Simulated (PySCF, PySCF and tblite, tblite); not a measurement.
**CH3CH2CF(CH3)2 (C5H11F): conformers and averaged spectra**

Which conformers does CH3CH2CF(CH3)2 (C5H11F) (`CCC(C)(C)F`) populate, and what do their averaged NMR parameters look like?

Computed with tblite 0.8.0 (tight binding) and PySCF 2.14.0 (DFT, with response routines of our own); each step states its level. Atoms count from 0 throughout.

## (1) The starting structure

17 atoms, charge 0, multiplicity 1; geometry from: MMFF94s geometry.

Bonds of the start (Å): C0–C1 1.53, C0–H6 1.10, C0–H7 1.09, C0–H8 1.10, C1–C2 1.52, C1–H10 1.11, C1–H9 1.09, C2–C3 1.53, C2–C4 1.53, C2–F5 1.37, C3–H11 1.09, C3–H12 1.11, C3–H13 1.10, C4–H14 1.08, C4–H15 1.10, C4–H16 1.10.

## (2) GFN2-xTB relaxation, conformer 1

What the job is given:

```
{"job": {"xc": "GFN2-xTB", "basis": "xTB", "kind": "relax"}, "charge": 0, "multiplicity": 1}
C      1.964900     0.284700     0.600100
C      0.896600    -0.569700    -0.089700
C     -0.397100     0.166600    -0.382400
C     -1.370800    -0.734100    -1.150200
C     -1.081200     0.736200     0.866800
F     -0.116800     1.218000    -1.213800
H      2.158800     1.198300     0.020000
H      2.900000    -0.265900     0.696100
H      1.652300     0.574300     1.610600
H      1.326200    -0.938900    -1.017700
H      0.696800    -1.455200     0.541900
H     -2.279300    -0.198400    -1.425300
H     -1.666500    -1.607500    -0.530300
H     -0.910300    -1.099900    -2.074200
H     -1.288400    -0.034600     1.600200
H     -2.030200     1.222800     0.609100
H     -0.461900     1.515400     1.328900
```

Command:

```
> OMP_NUM_THREADS=1 python ens_run.py task.json out
```

The driver reads the study from task.json and runs its stages one after another.

Log:

```text
step      E/eV     max force
  0    -573.02270    1.079
  1    -573.06897    0.225
  2    -573.07341    0.122
  3    -573.07503    0.102
  4    -573.07788    0.123
  5    -573.07953    0.091
  6    -573.08022    0.048
  7    -573.08047    0.039
  8    -573.08047    0.039
  9    -573.08058    0.029
 10    -573.08086    0.028
 11    -573.08093    0.020
 12    -573.08103    0.023
 13    -573.08111    0.026
 14    -573.08126    0.033
 15    -573.08138    0.033
 16    -573.08147    0.020
 17    -573.08151    0.015
 18    -573.08155    0.014
 19    -573.08158    0.015
 20    -573.08161    0.015
 21    -573.08164    0.014
 22    -573.08167    0.021
 23    -573.08172    0.023
 24    -573.08177    0.016
 25    -573.08181    0.016
 26    -573.08184    0.016
 27    -573.08189    0.019
 28    -573.08194    0.019
 29    -573.08198    0.017
 30    -573.08202    0.013
 31    -573.08204    0.014
 32    -573.08207    0.015
 33    -573.08210    0.012
 34    -573.08211    0.010
 35    -573.08213    0.012
 36    -573.08215    0.015
 37    -573.08217    0.014
 38    -573.08219    0.011
 39    -573.08221    0.013
 40    -573.08223    0.012
 41    -573.08225    0.011
 42    -573.08227    0.011
 43    -573.08229    0.012
 44    -573.08231    0.013
 45    -573.08233    0.011
 46    -573.08234    0.009
 47    -573.08236    0.009
 48    -573.08237    0.008
 49    -573.08238    0.009
 50    -573.08240    0.010
 51    -573.08241    0.010
 52    -573.08243    0.010
 53    -573.08244    0.010
 54    -573.08246    0.011
 55    -573.08247    0.012
 56    -573.08249    0.013
 57    -573.08250    0.011
 58    -573.08252    0.011
 59    -573.08254    0.010
 60    -573.08256    0.009
 61    -573.08257    0.007
 62    -573.08257    0.007
 63    -573.08258    0.008
 64    -573.08259    0.010
 65    -573.08260    0.009
 66    -573.08261    0.010
 67    -573.08263    0.009
 68    -573.08264    0.008
 69    -573.08265    0.008
 70    -573.08266    0.008
 71    -573.08267    0.010
 72    -573.08268    0.008
 73    -573.08269    0.005
 74    -573.08270    0.004
```

Relaxing gained 0.060 eV and moved the atoms by 0.05 Å on average (rms).

**GFN2-xTB relaxation, conformer 2**

What the job is given:

```
{"job": {"xc": "GFN2-xTB", "basis": "xTB", "kind": "relax"}, "charge": 0, "multiplicity": 1}
C      1.819800     0.154100     0.378900
C      0.870000    -0.001700    -0.817500
C     -0.610300    -0.085000    -0.461500
C     -0.968600    -1.290800     0.377800
C     -1.142000     1.197200     0.187100
F     -1.291100    -0.226700    -1.657100
H      1.731600    -0.681400     1.070100
H      1.614800     1.086200     0.932000
H      2.853600     0.196800     0.033000
H      1.033100     0.823200    -1.501900
H      1.154500    -0.911500    -1.364500
H     -0.612400    -2.220400    -0.087500
H     -2.059700    -1.397600     0.491800
H     -0.536800    -1.235900     1.389000
H     -0.908900     2.076800    -0.441800
H     -0.723500     1.361400     1.189200
H     -2.231100     1.167300     0.273000
```

Log:

```text
step      E/eV     max force
  0    -573.03496    1.127
  1    -573.07727    0.248
  2    -573.08225    0.121
  3    -573.08409    0.114
  4    -573.08711    0.126
  5    -573.08867    0.103
  6    -573.08938    0.052
  7    -573.08965    0.041
  8    -573.08984    0.031
  9    -573.08984    0.031
 10    -573.08990    0.018
 11    -573.08995    0.015
 12    -573.08999    0.019
 13    -573.09003    0.014
 14    -573.09006    0.017
 15    -573.09008    0.017
 16    -573.09012    0.015
 17    -573.09016    0.018
 18    -573.09019    0.013
 19    -573.09021    0.010
 20    -573.09023    0.009
 21    -573.09024    0.010
 22    -573.09026    0.012
 23    -573.09027    0.010
 24    -573.09028    0.008
 25    -573.09029    0.010
 26    -573.09030    0.010
 27    -573.09031    0.008
 28    -573.09032    0.007
 29    -573.09032    0.005
 30    -573.09033    0.005
 31    -573.09033    0.004
 32    -573.09034    0.004
```

Gain 0.055 eV; displacement 0.02 Å root mean square.

## (3) DFT optimisation, start 1: PBE0-D3(BJ)/def2-SVP

What the job is given:

```
{"job": {"kind": "geom", "xc": "PBE0", "basis": "def2-SVP", "d3": "d3bj", "grid": 1, "maxiter": 40}, "charge": 0, "multiplicity": 1}
C      1.940998     0.284260     0.627140
C      0.905135    -0.574689    -0.090406
C     -0.408600     0.158972    -0.387099
C     -1.378215    -0.749996    -1.137928
C     -1.059713     0.753713     0.856613
F     -0.104519     1.224175    -1.242975
H      2.082083     1.221597     0.094543
H      2.893656    -0.238724     0.662215
H      1.635731     0.501881     1.647343
H      1.320450    -0.904479    -1.045445
H      0.677270    -1.461435     0.503221
H     -2.260323    -0.187113    -1.433707
H     -1.682021    -1.576908    -0.502783
H     -0.905120    -1.145406    -2.033684
H     -1.220924    -0.022541     1.599005
H     -2.016599     1.199806     0.595758
H     -0.426285     1.528918     1.278279
```

Log:

```text
step      E/eV     max force
  0     -8067.16783   0.8220
  1     -8067.20594   0.2360
  2     -8067.20602   0.1124
  3     -8067.20882   0.0663
  4     -8067.20802   0.1750
  5     -8067.20951   0.0258
  6     -8067.20955   0.0153
```

Wall time 77 s (1 thread of Arm Neoverse N1, shared host); peak memory 0.6 GiB.

Gain 0.042 eV; displacement 0.06 Å root mean square.

## (4) DFT optimisation, start 2: PBE0-D3(BJ)/def2-SVP

What the job is given:

```
{"job": {"kind": "geom", "xc": "PBE0", "basis": "def2-SVP", "d3": "d3bj", "grid": 1, "maxiter": 40}, "charge": 0, "multiplicity": 1}
C      1.807955     0.157134     0.381648
C      0.874344    -0.005328    -0.810418
C     -0.614176    -0.078405    -0.449798
C     -0.963833    -1.301714     0.389927
C     -1.136489     1.205200     0.185441
F     -1.289570    -0.224574    -1.671542
H      1.717666    -0.680746     1.067827
H      1.597682     1.075865     0.922714
H      2.837314     0.198854     0.033747
H      1.010196     0.833149    -1.497547
H      1.131382    -0.917733    -1.353702
H     -0.589617    -2.204572    -0.086698
H     -2.044356    -1.383095     0.481783
H     -0.533727    -1.215168     1.382546
H     -0.880150     2.061999    -0.433067
H     -0.712266     1.337521     1.175556
H     -2.219354     1.153642     0.271673
```

Log:

```text
step      E/eV     max force
  0     -8067.15577   0.7265
  1     -8067.19434   0.1403
  2     -8067.19509   0.0337
  3     -8067.19545   0.0163
```

Run time: 44 s. Hardware: 1 thread of Arm Neoverse N1, shared host; peak memory 0.6 GiB.

Gain 0.040 eV; displacement 0.03 Å root mean square.

## (5) Shieldings, conformer 1: WP04/pcSseg-1 in chloroform

What the job is given:

```
{"job": {"xc": "WP04", "basis": "pcSseg-1", "solvent": "chloroform", "kind": "nmr", "pop": true}, "charge": 0, "multiplicity": 1}
C      1.960356     0.294809     0.593790
C      0.896479    -0.568801    -0.063051
C     -0.415060     0.153309    -0.368907
C     -1.362976    -0.740930    -1.147140
C     -1.082253     0.733877     0.865422
F     -0.101808     1.231838    -1.203138
H      2.130995     1.205933     0.002690
H      2.914746    -0.246923     0.666345
H      1.678616     0.599429     1.612672
H      1.280849    -0.960136    -1.019461
H      0.668963    -1.448616     0.562084
H     -2.266768    -0.181971    -1.430029
H     -1.664974    -1.610298    -0.545112
H     -0.878857    -1.104028    -2.065286
H     -1.324843    -0.058503     1.589259
H     -2.013871     1.246361     0.584093
H     -0.426588     1.466681     1.355858
```

Log:

```text
coarse grid: 13336 points
cycle   1  E = -303.7255372531  dE =  2.491e-01  |g| = 9.428e-01  |ddm| = 3.414e+00
cycle   2  E = -303.5948674432  dE =  1.307e-01  |g| = 1.296e+00  |ddm| = 1.512e+00
cycle   3  E = -303.8918740864  dE = -2.970e-01  |g| = 1.432e-01  |ddm| = 9.515e-01
cycle   4  E = -303.8954516767  dE = -3.578e-03  |g| = 4.009e-02  |ddm| = 1.140e-01
cycle   5  E = -303.8958046322  dE = -3.530e-04  |g| = 4.779e-03  |ddm| = 3.286e-02
cycle   6  E = -303.8958084906  dE = -3.858e-06  |g| = 2.027e-03  |ddm| = 4.966e-03
final grid: 126736 points
cycle   7  E = -303.9596589419  dE = -6.619e-05  |g| = 1.185e-02  |ddm| = 3.990e-02
cycle   8  E = -303.9596261758  dE =  3.277e-05  |g| = 1.779e-02  |ddm| = 2.031e-02
cycle   9  E = -303.9596898930  dE = -6.372e-05  |g| = 1.588e-03  |ddm| = 1.181e-02
cycle  10  E = -303.9596903283  dE = -4.353e-07  |g| = 2.719e-04  |ddm| = 1.138e-03
cycle  11  E = -303.9596903412  dE = -1.290e-08  |g| = 5.079e-05  |ddm| = 2.008e-04
cycle  12  E = -303.9596903417  dE = -4.574e-10  |g| = 2.542e-05  |ddm| = 5.775e-05
converged SCF energy = -303.9596903417

GIAO shielding tensors (ppm)
atom      isotropic    diamagn.    paramagn.     s11        s22        s33       span
  0 C      161.151     247.395     -86.244    152.721    159.561    171.172     18.452
  1 C      135.722     251.501    -115.778    123.420    127.079    156.668     33.249
  2 C       73.262     245.514    -172.252     43.976     45.309    130.502     86.526
  3 C      142.322     249.221    -106.900    125.904    128.666    172.395     46.491
  4 C      147.408     250.719    -103.311    129.925    141.249    171.049     41.124
  5 F      363.308     482.416    -119.108    334.875    352.785    402.265     67.390
  6 H       30.342      30.743      -0.401     25.925     29.716     35.384      9.459
  7 H       30.643      28.050       2.593     26.360     28.046     37.522     11.162
  8 H       30.538      31.037      -0.498     26.073     29.788     35.755      9.682
  9 H       29.973      32.624      -2.651     25.385     30.412     34.122      8.737
 10 H       30.320      33.199      -2.880     26.403     29.849     34.707      8.304
 11 H       30.067      29.810       0.257     26.621     28.260     35.319      8.699
 12 H       30.430      30.813      -0.384     27.346     28.278     35.664      8.318
 13 H       30.151      30.523      -0.372     26.652     28.570     35.231      8.579
 14 H       30.684      31.777      -1.093     27.658     28.103     36.292      8.634
 15 H       30.222      30.556      -0.334     26.854     28.508     35.304      8.451
 16 H       29.880      32.137      -2.257     25.631     29.809     34.201      8.570
```

Wall time 34 s (1 thread of Arm Neoverse N1, shared host); peak memory 0.94 GiB.

This run: HOMO -10.02 eV, LUMO 0.00 eV; dipole 2.35 D.

Orbitals, density, ELF and potential are computed afterwards from the orbital file.

Frontier orbitals at WP04/pcSseg-1, with the share of their density that lies nearest to each atom:

| orbital | energy (eV) | lies on |
| --- | --- | --- |
| HOMO | -10.02 | C1, C2 about 19 % each; F5 20 %; H7 7 % |
| LUMO | 0.00 | H10, H12, H14 about 14 % each; 4 H atoms about 6 % each |

ELF in a plane through or near 8 of the atoms.

Ten even steps from ' ' (0.00) to '@' (1.00):
```
                                                        
                                                        
                                                        
                      --**++..    ::--                  
                    ..@@@@@@**::==@@@@##                
              ....    @@@@@@@@**%%@@@@@@--              
            ++%%%%==  **@@@@**..##@@@@@@..              
          ..##@@@@%%..  ==**==::==####::                
            ==##@@%%==    ==%%@@%%::    --==::          
          ..--++--::++----**--::++++--##@@@@%%..        
        ==%%%%%%--::%%##**@@==--%%%%++@@@@@@@@::        
      ..%%@@@@@@##**%%--::%%####%%--####@@@@##..        
        ##@@@@@@++..++%%@@##....==##**++--::            
        ::##%%**    %%@@@@@@::  **@@@@%%::              
                  ..@@@@@@@@::  **@@@@@@==              
                    **@@@@##    ::@@@@##..              
                      ..::        ..::                  
                                                        
                                                        
                                                        
```
The map spans 11.0 Å across and 9.2 Å up, centred on the molecule. Atoms in the plane (x, y in Å): C0 (-2.1, -0.1), C2 (0.5, 0.0), C3 (1.8, -0.8), C4 (0.6, 1.4), H9 (-0.7, -1.8), H13 (1.7, -1.8), H15 (1.5, 1.9), H16 (-0.3, 2.0).

log10 of the density (e/Å³) in the same plane.

Values, 10 rows by 14 columns:
```
-4.0 -4.0 -4.0 -4.0 -4.0 -4.0 -4.0 -4.0 -4.0 -4.0 -4.0 -4.0 -4.0 -4.0
-4.0 -4.0 -4.0 -4.0 -4.0 -3.3 -2.7 -2.5 -2.5 -2.8 -3.6 -4.0 -4.0 -4.0
-4.0 -4.0 -4.0 -3.5 -3.1 -2.1 -1.0 -0.9 -1.0 -1.2 -2.5 -3.7 -4.0 -4.0
-4.0 -4.0 -3.0 -1.8 -1.2 -1.4 -0.3  0.3  0.3 -0.3 -1.9 -3.2 -4.0 -4.0
-4.0 -3.4 -2.3 -0.8  0.1 -0.6 -1.0  0.1  0.0 -1.1 -1.4 -2.0 -3.4 -4.0
-4.0 -3.0 -1.6 -0.2  0.9  0.1  0.1  0.4  0.3  0.1 -0.1 -1.2 -2.9 -4.0
-4.0 -3.1 -1.7 -0.6 -0.7 -0.3  0.2 -0.6 -0.4  0.3 -0.7 -1.8 -3.1 -4.0
-4.0 -3.9 -2.9 -2.2 -2.1 -0.9 -0.2 -1.3 -1.0 -0.3 -1.4 -2.5 -3.8 -4.0
-4.0 -4.0 -4.0 -4.0 -3.5 -2.5 -2.2 -2.7 -2.5 -2.2 -2.8 -3.7 -4.0 -4.0
-4.0 -4.0 -4.0 -4.0 -4.0 -4.0 -4.0 -4.0 -4.0 -4.0 -4.0 -4.0 -4.0 -4.0
```
The map spans 11.0 Å across and 9.2 Å up, centred on the molecule. Atoms in the plane (x, y in Å): C0 (-2.1, -0.1), C2 (0.5, 0.0), C3 (1.8, -0.8), C4 (0.6, 1.4), H9 (-0.7, -1.8), H13 (1.7, -1.8), H15 (1.5, 1.9), H16 (-0.3, 2.0).

On the surface of density 0.002 e/bohr³ the electrostatic potential runs from -1.48 V near F5 to 0.88 V near H14.

## (6) Single-point energy, conformer 1: CAM-B3LYP/def2-TZVP in chloroform

Changed since step 5:

```diff
@@ -1,2 +1,2 @@
-{"job": {"xc": "WP04", "basis": "pcSseg-1", "solvent": "chloroform", "kind": "nmr", "pop": true}, "charge": 0, "multiplicity": 1}
+{"job": {"xc": "CAM-B3LYP", "basis": "def2-TZVP", "solvent": "chloroform", "kind": "sp"}, "charge": 0, "multiplicity": 1}
 C      1.960356     0.294809     0.593790
```

Log:

```text
coarse grid: 13336 points
cycle   1  E = -296.9298575191  dE =  4.936e-01  |g| = 5.872e-01  |ddm| = 2.746e+00
cycle   2  E = -296.9220621430  dE =  7.795e-03  |g| = 6.994e-01  |ddm| = 8.020e-01
cycle   3  E = -296.9929309408  dE = -7.087e-02  |g| = 6.758e-02  |ddm| = 4.329e-01
cycle   4  E = -296.9936211468  dE = -6.902e-04  |g| = 3.005e-02  |ddm| = 5.543e-02
cycle   5  E = -296.9938082213  dE = -1.871e-04  |g| = 3.203e-03  |ddm| = 2.213e-02
cycle   6  E = -296.9938102606  dE = -2.039e-06  |g| = 7.462e-04  |ddm| = 3.402e-03
final grid: 126736 points
cycle   7  E = -296.9904493580  dE = -5.942e-05  |g| = 5.271e-03  |ddm| = 5.075e-02
cycle   8  E = -296.9904494371  dE = -7.908e-08  |g| = 5.553e-03  |ddm| = 7.950e-03
cycle   9  E = -296.9904550643  dE = -5.627e-06  |g| = 7.134e-04  |ddm| = 3.216e-03
cycle  10  E = -296.9904551255  dE = -6.113e-08  |g| = 2.716e-04  |ddm| = 6.569e-04
cycle  11  E = -296.9904551389  dE = -1.339e-08  |g| = 2.473e-05  |ddm| = 2.955e-04
cycle  12  E = -296.9904551390  dE = -1.495e-10  |g| = 8.699e-06  |ddm| = 4.918e-05
converged SCF energy = -296.9904551390
```

Run time: 30 s. Hardware: 1 thread of Arm Neoverse N1, shared host; peak memory 1.1 GiB.

In short: HOMO -10.22 eV, LUMO 1.99 eV; dipole 2.26 D.

## (7) Shieldings, conformer 2: WP04/pcSseg-1 in chloroform

What the job is given:

```
{"job": {"xc": "WP04", "basis": "pcSseg-1", "solvent": "chloroform", "kind": "nmr", "pop": false}, "charge": 0, "multiplicity": 1}
C      1.818710     0.155240     0.383190
C      0.869856    -0.003225    -0.793664
C     -0.616712    -0.078155    -0.448892
C     -0.968570    -1.299623     0.381397
C     -1.141897     1.202406     0.175070
F     -1.276309    -0.224679    -1.672765
H      1.747488    -0.687976     1.087163
H      1.624306     1.079988     0.947870
H      2.861183     0.200643     0.035333
H      0.995716     0.835445    -1.498050
H      1.115854    -0.916995    -1.359253
H     -0.606611    -2.214032    -0.111163
H     -2.060137    -1.374977     0.489928
H     -0.525607    -1.243706     1.385810
H     -0.907295     2.064414    -0.466593
H     -0.702874     1.374692     1.167908
H     -2.234099     1.142569     0.286800
```

Log:

```text
coarse grid: 13336 points
cycle   1  E = -303.7267820830  dE =  2.469e-01  |g| = 9.387e-01  |ddm| = 3.410e+00
cycle   2  E = -303.6034155559  dE =  1.234e-01  |g| = 1.276e+00  |ddm| = 1.526e+00
cycle   3  E = -303.8915239718  dE = -2.881e-01  |g| = 1.334e-01  |ddm| = 9.571e-01
cycle   4  E = -303.8945361790  dE = -3.012e-03  |g| = 4.203e-02  |ddm| = 1.100e-01
cycle   5  E = -303.8949239240  dE = -3.877e-04  |g| = 4.536e-03  |ddm| = 3.420e-02
cycle   6  E = -303.8949275696  dE = -3.646e-06  |g| = 2.026e-03  |ddm| = 4.914e-03
final grid: 126736 points
cycle   7  E = -303.9592916035  dE = -7.536e-05  |g| = 1.126e-02  |ddm| = 3.851e-02
cycle   8  E = -303.9592614248  dE =  3.018e-05  |g| = 1.686e-02  |ddm| = 1.955e-02
cycle   9  E = -303.9593201373  dE = -5.871e-05  |g| = 1.552e-03  |ddm| = 1.153e-02
cycle  10  E = -303.9593205275  dE = -3.902e-07  |g| = 3.186e-04  |ddm| = 1.150e-03
cycle  11  E = -303.9593205452  dE = -1.771e-08  |g| = 5.313e-05  |ddm| = 2.286e-04
cycle  12  E = -303.9593205457  dE = -5.286e-10  |g| = 2.424e-05  |ddm| = 6.252e-05
converged SCF energy = -303.9593205457

GIAO shielding tensors (ppm)
atom      isotropic    diamagn.    paramagn.     s11        s22        s33       span
  0 C      159.150     249.390     -90.240    150.750    154.968    171.733     20.982
  1 C      134.243     250.148    -115.905    119.614    126.947    156.168     36.553
  2 C       71.866     246.278    -174.412     39.455     43.193    132.951     93.497
  3 C      145.983     250.444    -104.461    130.371    135.870    171.707     41.335
  4 C      145.976     250.432    -104.456    130.250    135.937    171.741     41.491
  5 F      345.013     480.588    -135.575    317.499    330.616    386.924     69.425
  6 H       30.738      31.750      -1.013     26.449     30.041     35.723      9.274
  7 H       30.739      31.755      -1.017     26.450     30.043     35.723      9.274
  8 H       30.503      28.298       2.205     26.426     27.690     37.394     10.967
  9 H       29.993      32.050      -2.057     26.444     29.348     34.187      7.743
 10 H       29.993      32.047      -2.054     26.442     29.348     34.189      7.747
 11 H       30.298      31.070      -0.772     26.894     28.383     35.615      8.721
 12 H       30.159      30.186      -0.027     26.758     28.440     35.280      8.522
 13 H       30.273      32.311      -2.038     26.679     29.287     34.853      8.174
 14 H       30.298      31.053      -0.756     26.898     28.375     35.620      8.722
 15 H       30.272      32.310      -2.037     26.667     29.298     34.852      8.184
 16 H       30.160      30.186      -0.026     26.753     28.447     35.279      8.526
```

Wall time 24 s (1 thread of Arm Neoverse N1, shared host); peak memory 1 GiB.

In short: HOMO -9.99 eV, LUMO 0.00 eV; dipole 2.45 D.

## (8) Single-point energy, conformer 2: CAM-B3LYP/def2-TZVP in chloroform

Changed since step 7:

```diff
@@ -1,2 +1,2 @@
-{"job": {"xc": "WP04", "basis": "pcSseg-1", "solvent": "chloroform", "kind": "nmr", "pop": false}, "charge": 0, "multiplicity": 1}
+{"job": {"xc": "CAM-B3LYP", "basis": "def2-TZVP", "solvent": "chloroform", "kind": "sp"}, "charge": 0, "multiplicity": 1}
 C      1.818710     0.155240     0.383190
```

Log:

```text
coarse grid: 13336 points
cycle   1  E = -296.9302764749  dE =  4.925e-01  |g| = 5.837e-01  |ddm| = 2.752e+00
cycle   2  E = -296.9233075249  dE =  6.969e-03  |g| = 6.923e-01  |ddm| = 9.196e-01
cycle   3  E = -296.9922756749  dE = -6.897e-02  |g| = 6.630e-02  |ddm| = 5.207e-01
cycle   4  E = -296.9929237022  dE = -6.480e-04  |g| = 3.106e-02  |ddm| = 5.741e-02
cycle   5  E = -296.9931253855  dE = -2.017e-04  |g| = 3.212e-03  |ddm| = 2.438e-02
cycle   6  E = -296.9931275545  dE = -2.169e-06  |g| = 7.798e-04  |ddm| = 3.477e-03
final grid: 126736 points
cycle   7  E = -296.9902210607  dE = -6.435e-05  |g| = 5.339e-03  |ddm| = 4.864e-02
cycle   8  E = -296.9902210898  dE = -2.915e-08  |g| = 5.650e-03  |ddm| = 8.378e-03
cycle   9  E = -296.9902269863  dE = -5.896e-06  |g| = 7.385e-04  |ddm| = 3.465e-03
cycle  10  E = -296.9902270516  dE = -6.536e-08  |g| = 2.883e-04  |ddm| = 7.982e-04
cycle  11  E = -296.9902270666  dE = -1.502e-08  |g| = 3.180e-05  |ddm| = 3.156e-04
cycle  12  E = -296.9902270669  dE = -2.627e-10  |g| = 6.931e-06  |ddm| = 6.389e-05
converged SCF energy = -296.9902270669
```

Run time: 30 s. Hardware: 1 thread of Arm Neoverse N1, shared host; peak memory 1.1 GiB.

This run: HOMO -10.18 eV, LUMO 1.99 eV; dipole 2.32 D.

[end of part 1 of 2]
